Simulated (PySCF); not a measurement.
Donors bound to In(H)3. All species are isolated molecules in the gas phase. One relaxed conformer stands for each flexible species; it need not be the lowest. Strings in code marks are SMILES.

Level of theory: PySCF 2.14.0 with B3LYP-D3(BJ)/def2-TZVP // PBE0-D4/def2-SVP. All candidates: neutral, multiplicity 1. B3LYP has the VWN-RPA correlation part, as in Gaussian. Excitations are Tamm–Dancoff values on a coarser integration grid. The basis has no diffuse functions, so Rydberg states are missing or too high.

```yaml
LUMO: -0.29 eV
dipole_moment: 4.26 D
S1 excitation (TDA): 5.93 eV
```

Problem. Identify which member has these values.
A. [In(H)3(CO)]
B. [In(H)3(CH3CN)]
C. [In(H)3(N(CH3)3)]
D. `c1ccncc1`

Solution. C, [In(H)3(N(CH3)3)]. The others give [In(H)3(CO)]: -2.13 eV, 1.58 D, 4.73 eV; `c1ccncc1`: -1.04 eV, 2.22 D, 4.83 eV; [In(H)3(CH3CN)]: -0.63 eV, 7.23 D, 5.54 eV
